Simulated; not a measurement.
Geometry optimisation, RKS r2SCAN/STO-3G.

Input:

```yaml
crystal:
  periodic: [false, false, false]
  atoms:
    - { symbol: "N", position_ang: [0.0259, 0.2717, -2.3664] }
    - { symbol: H, position_ang: [0.1026, -0.6415, -2.8232] }
    - { symbol: H, position_ang: [0.2501, 0.1547, -1.2631] }
    - { symbol: H, position_ang: [-0.9117, 0.6525, -2.5183] }
    - { symbol: H, position_ang: [0.7199, 0.9046, -2.7719] }
    - { symbol: C, position_ang: [-0.1212, -1.5173, 1.0852] }
    - { symbol: S, position_ang: [0.8518, -0.097, 0.5002] }
    - { symbol: C, position_ang: [0.0939, 1.2218, 1.4953] }
    - { symbol: H, position_ang: [0.1353, -1.7036, 2.1239] }
    - { symbol: H, position_ang: [0.1547, -2.3775, 0.4827] }
    - { symbol: H, position_ang: [-1.1818, -1.3036, 0.9889] }
    - { symbol: H, position_ang: [0.3533, 1.0573, 2.5374] }
    - { symbol: H, position_ang: [0.5111, 2.1663, 1.1633] }
    - { symbol: H, position_ang: [-0.9839, 1.2115, 1.3659] }
total_charge: 1
basis:
  gaussian: { orbitals: STO-3G }
hamiltonian:
  xc: r2scan
relax:
  f_tol: 0.02
  max_steps: 40
output:
  orbitals: {}
```

Run as:

```bash
$ dft run input.yaml --threads 1 --pin off --max-ram 2048MiB --backend cpu --events-out ev --progress --plain --runs-dir out
```

Question: Where does it end, and by what steps?

Answer: It converged. Limits of this set-up: minimal basis, the dipole of an ion depends on the origin. After 6 steps the energy has fallen by 0.381 eV; H3 moved furthest, 0.31 Å.

| step | energy less start (eV) | largest force component (eV/Å) | accepted |
| --- | --- | --- | --- |
| 0 | 0.0000 | 2.287 | yes |
| 1 | -0.2277 | 1.550 | yes |
| 2 | -0.3601 | 0.384 | yes |
| 3 | -0.3767 | 0.155 | yes |
| 4 | -0.3752 | 0.377 | no |
| 5 | -0.3809 | 0.024 | yes |
| 6 | -0.3812 | 0.007 | yes |

```xyz
14
Properties=species:S:1:pos:R:3
N -0.009 0.277 -2.182
H -0.021 -0.622 -2.729
H 0.410 0.098 -1.001
H -0.983 0.675 -2.219
H 0.616 0.943 -2.704
C -0.092 -1.526 1.011
S 0.998 -0.138 0.501
C 0.117 1.224 1.364
H -0.010 -1.670 2.097
H 0.255 -2.436 0.501
H -1.139 -1.322 0.743
H 0.205 1.080 2.450
H 0.598 2.172 1.086
H -0.946 1.246 1.081
```

Whether the end is a true minimum wasn't checked by a vibrational analysis.

Run time: 30 s on 1 thread of Arm Neoverse V1, with other jobs on the host, peak memory 0.14 GiB.
